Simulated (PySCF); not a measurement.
# Calculated NMR parameters of C/C(F)=C/F

| Quantity | Value |
| --- | --- |
| Formula | C3H4F2 |
| SMILES | C/C(F)=C/F |
| InChI | InChI=1S/C3H4F2/c1-3(5)2-4/h2H,1H3/b3-2- |
| Point group of the computed structure | Cs |
| Degrees of unsaturation | 1 |
| Carbon signals | 3 |
| Proton signals | 2 |

Numbering as in the mapped SMILES `[CH3:1]/[C:2]([F:3])=[CH:4]/[F:5]`. Hydrogens are named by the atom that carries them.

[PySCF: σ from GIAO-HF/pcSseg-2; PBE0-D3(BJ)/def2-SVP structure; B3LYP/pcJ-1 coupling constants; relativity neglected; single conformer; averaged over atoms made equivalent by symmetry, fast rotation or ring inversion; gas phase]

Scale: 1H (σ = 31.68 ppm), 13C (σ = 191.47 ppm) vs TMS; 19F (σ = 245.28 ppm) vs CFCl3 (reference shieldings calculated alike).

| carbon | δC, type | δH (multiplicity, J in Hz) | HMBC from (abs. J ≥ 3 Hz) | span of the C tensor (ppm) |
| --- | --- | --- | --- | --- |
| C1 | 14.2, CH3 | 1.81 (ddd, 15.8, 6.4, 1.9) | – | 24 |
| C2 | 153.5, C | – | H(C4), H(C1) | 149 |
| C4 | 137.7, CH | 6.14 (ddq, 78.1, 12.9, 1.9) | H(C1) | 132 |

Other nuclei:
```csv
atoms,nucleus,environment,δ (ppm),σ (ppm)
F3,19F,vinylic fluorine,-109.6,354.9
F5,19F,vinylic fluorine,-143.5,388.7
```

Selected couplings (Hz, signed; the shortest-range and largest first, 30 at most; isotopes 13C, 19F, 1H): 1J(C4,F5) -329.1, 1J(C2,F3) -322.3, 1J(C4,H(C4)) 208.7, 1J(C1,H(C1)) 135.8, 1J(C2,C4) 112.0, 1J(C1,C2) 59.9, 2J(F5,H(C4)) 78.1, 2J(C1,F3) 23.6, 2J(F3,C4) 16.0, 2J(C1,C4) 14.8, 2J(C2,F5) 8.5, 3J(F3,H(C1)) 15.8, 3J(F3,F5) 13.8, 3J(F3,H(C4)) 12.9, 3J(C1,F5) -2.0, 4J(F5,H(C1)) 6.4, 4J(H(C1),H(C4)) -1.9.

Carbon types of the structure: 1 × C, 1 × CH, 1 × CH3, which accounts for all hydrogens. δC 153.5: fully substituted alkene carbon; the olefinic region. δC 137.7: alkene CH; the olefinic region. δC 14.2: allylic methyl carbon; saturated and bonded to C and H only. δH 6.14: hydrogen on an alkene CH; a vinylic proton, deshielded by the sp2 carbon and the C=C anisotropy. δH 1.81: hydrogen on an allylic methyl carbon; allylic position.

Common functionals overestimate the size of one-bond C–F couplings by tens of Hz; these are unscaled. Multiplet labels drop couplings under 1 Hz and merge nearly equal ones. Shifts are as computed, not scaled to solution data. Of 1211 compounds with measured shifts, 218 miss one by over three times the rms of a fit or turn the order of signals round; such compounds aren't used in these exercises. Unscaled 19F shifts against computed CFCl3 carry errors that often reach 10 to 50 ppm.

Wall times with 9 atoms in the input: HF/pcSseg-2 NMR shielding, 7.4 s; B3LYP/pcJ-1 indirect spin-spin coupling, 18 s. They ran on one thread (processor not recorded). This isn't a like-for-like benchmark.
